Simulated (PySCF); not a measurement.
# SiH4O (Si(OH)H3) at PBE0/STO-6G

What is the vertical ionisation energy of SiH4O (Si(OH)H3) at PBE0/STO-6G? The job is set up through a Python script.

The results are computed with PySCF 2.14.0.

6 further runs of the same task are left out: 6 set aside as unsound or not needed.

### Step 1. Starting point

The species is SiH4O (6 atoms), meant as a singlet with charge 0. As SMILES, `[H][Si]([H])([H])O`. The coordinates come from a GFN2-xTB relaxation.

Bond lengths: Si1–O2 1.625 Å, O2–H3 0.953 Å, Si1–H4 1.464 Å, Si1–H5 1.464 Å, Si1–H6 1.453 Å. Angles: Si1–O2–H3 122.4°, O2–Si1–H4 110.3°, O2–Si1–H5 110.3°, O2–Si1–H6 101.4°, H4–Si1–H5 108.8°, H4–Si1–H6 112.9°, H5–Si1–H6 112.9°.

### Step 2. The energy at PBE0/STO-6G

calc.py

```python
from pyscf import gto, dft

mol = gto.Mole()
mol.atom = [
    ('Si', (-0.059940, -0.114970, -0.407910)),
    ('O', (-0.059540, -0.091910, 1.217130)),
    ('H', (0.327320, 0.620940, 1.717260)),
    ('H', (1.313150, -0.112770, -0.916850)),
    ('H', (-0.760380, 1.058380, -0.933190)),
    ('H', (-0.760600, -1.359670, -0.676430)),
]
mol.max_memory = 1860
mol.spin = 0
mol.verbose = 3
mol.basis = 'sto-6g'
mol.build()

mf = dft.RKS(mol, xc='pbe0')
mf.grids.level = 5
mf.conv_tol = 1e-10
mf.kernel()
if not mf.converged:
    mf = mf.newton().run(mf.mo_coeff, mf.mo_occ)

etot = mf.e_tot
print(f'total energy: {etot:.8f} hartree')
```

On the command line:

```
$ OMP_NUM_THREADS=1 python calc.py
```

Output:

```text
converged SCF energy = -365.518863092236
total energy: -365.51886309 hartree
```

Wall time 3.3 s (1 thread of Arm Neoverse V1, shared host); peak memory 0.2 GiB.

### Step 3. The doublet cation

job.py

```python
from pyscf import gto, dft

molecule = gto.M(
    atom=[
    ('Si', (-0.059940, -0.114970, -0.407910)),
    ('O', (-0.059540, -0.091910, 1.217130)),
    ('H', (0.327320, 0.620940, 1.717260)),
    ('H', (1.313150, -0.112770, -0.916850)),
    ('H', (-0.760380, 1.058380, -0.933190)),
    ('H', (-0.760600, -1.359670, -0.676430)),
],
    verbose=3,
    spin=1,
    charge=1,
    max_memory=1860,
    basis='sto-6g',
)

calc0 = dft.UKS(molecule)
calc0.xc = 'pbe0'
calc0.grids.level = 5
calc0.conv_tol = 1e-10
calc0.kernel()
if not calc0.converged:
    calc0 = calc0.newton().run(calc0.mo_coeff, calc0.mo_occ)

etot = calc0.e_tot
print('E(%s) = %.9f' % ('PBE0', etot))
```

On the command line:

```
$ OMP_NUM_THREADS=1 python job.py
```

Output:

```text
converged SCF energy = -365.225025493685  <S^2> = 0.75493631  2S+1 = 2.0049302
E(PBE0) = -365.225025494
```

Wall time 6.3 s (1 thread of Arm Neoverse V1, shared host); peak memory 0.2 GiB.

### Step 4. What came out

Level: PBE0/STO-6G.

| quantity | value |
| --- | --- |
| singlet SiH4O: total energy | -365.51886 Eh |
| singlet SiH4O: dipole moment | 1.22 D |
| singlet SiH4O: HOMO energy | -4.20 eV |
| singlet SiH4O: LUMO energy | 8.12 eV |
| singlet SiH4O: HOMO–LUMO gap | 12.32 eV |
| doublet cation: total energy | -365.22503 Eh |
| doublet cation: HOMO energy (highest over α and β) | -15.15 eV |
| doublet cation: LUMO energy (lowest over α and β) | -11.61 eV |
| doublet cation: ⟨S²⟩ | 0.755 |
| vertical ionisation energy (to the doublet cation) | 7.996 eV |

What this shows: The vertical ionisation energy comes to 8.00 eV (771 kJ/mol). The negative HOMO energy of the first species, 4.20 eV, lies 3.80 eV below that difference. In a minimal basis such a difference can be off by several eV, whatever the method. Mulliken charges (singlet SiH4O) run from -0.49 on O2 to +0.70 on Si1. Mulliken charges (doublet cation) run from -0.15 on O2 to +0.76 on Si1.
